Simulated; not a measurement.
in.yaml

```yaml
crystal:
  periodic: [false, false, false]
  atoms:
    - {symbol: B, position_ang: [0.000000, 0.000000, 0.000000]}
    - {symbol: Cl, position_ang: [0.000000, 0.000000, 1.696600]}
basis:
  gaussian: {orbitals: cc-pVDZ}
magnetization: {spin_polarized: true, initial_magnetization: 4}
hamiltonian: {xc: {name: wB97M-V}}
output: {orbitals: {seedname: orbitals}}
```

```sh
$ dft run in.yaml --threads 1 --pin off --events-out ev --progress --plain --max-ram 2816MiB --backend cpu
```

(1) Roughly how long does this take on 1 thread of AMD EPYC 7R13, shared host, and how much host memory?

```
  # Of w^i u^j: cxij and so on, Table III.
  gx(w, u) = 1 - cx + cx01*u + cx10*w
  gss(w, u) = css00 + css04*u^4 + css10*w + css20*w^2 + css43*w^4*u^3
  gos(w, u) = cos00 + cos10*w + (cos20 + cos21*u)*w^2 + (cos60 + cos61*u)*w^6
      + integral(e_c_pw_mod_opposite_spin*gos(b97_w_opposite, b97_u_opposite)) + vv10(b, c)
329 factors; integrals over basis functions are off by at most 8.4e-4 eV
85 factors; integrals over basis functions are off by at most 3.0e-5 eV
mean field evaluation 1: about -13184.9878 eV, gradient 1.6e1 eV
mean field evaluation 2: about -13186.8247 eV, gradient 9.1e0 eV
mean field evaluation 4: about -13187.4053 eV, gradient 5.2e-1 eV
mean field evaluation 8: about -13187.4698 eV, gradient 1.2e-2 eV
mean field evaluation 16: about -13187.4698 eV, gradient 5.8e-5 eV
mean field -13187.46976364 eV, -484.6305750256 hartree, gradient 5.8e-5 eV, S^2 6.001856; 0 other end points of the search recorded, 0 dependent functions left out
reference -13187.46978652 eV, -484.6305758667 hartree; 13, 9 occupied and 19, 23 virtual orbitals, 329 factors
Total energy: -13187.46978652 eV, -484.6305758667 hartree
```

Results:

(1) 1.5 s wall and 0.18 GiB.
